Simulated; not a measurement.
Input file:

```yaml
crystal:
  periodic: [false, false, false]
  atoms:
    - {symbol: Al, position_ang: [0.000000, 0.000000, 0.187600]}
    - {symbol: P, position_ang: [0.000000, 0.000000, -1.956600]}
    - {symbol: H, position_ang: [0.000000, 0.000000, 1.769000]}
basis:
  gaussian: {orbitals: "6-31G*"}
magnetization: {spin_polarized: true, initial_magnetization: 1}
hamiltonian: {xc: hf}
output: {orbitals: {seedname: orbitals}}
```

```sh
$ dft run in.yaml --threads 1 --pin off --events-out ev --progress --plain --max-ram 2393MiB
```

Output:

```
362 factors; integrals over basis functions are off by at most 1.2e-3 eV
mean field evaluation 1: about -15867.2229 eV, gradient 9.4e0 eV
mean field evaluation 2: about -15867.2383 eV, gradient 9.5e0 eV
mean field evaluation 4: about -15868.1966 eV, gradient 1.2e0 eV
mean field evaluation 8: about -15868.2282 eV, gradient 1.3e-1 eV
mean field evaluation 16: about -15867.5830 eV, gradient 6.2e0 eV
mean field evaluation 32: about -15864.6522 eV, gradient 5.5e0 eV
mean field evaluation 64: about -15867.0549 eV, gradient 4.0e0 eV
mean field evaluation 96: about -15868.2295 eV, gradient 1.1e-1 eV
mean field evaluation 128: about -15868.2345 eV, gradient 2.3e-5 eV
mean field evaluation 160: about -15855.4746 eV, gradient 1.1e1 eV
mean field -15868.23447010 eV, -583.1468609005 hartree, gradient 1.5e-5 eV, S^2 0.813565; 4 other end points of the search recorded, 0 dependent functions left out
reference -15868.23447010 eV, -583.1468609005 hartree; 15, 14 occupied and 25, 26 virtual orbitals, 362 factors
Total energy: -15868.23447010 eV, -583.1468609005 hartree
```

Ran on 1 thread of Arm Neoverse V1, shared host: 0.81 s wall, 0.08 GiB peak host memory.
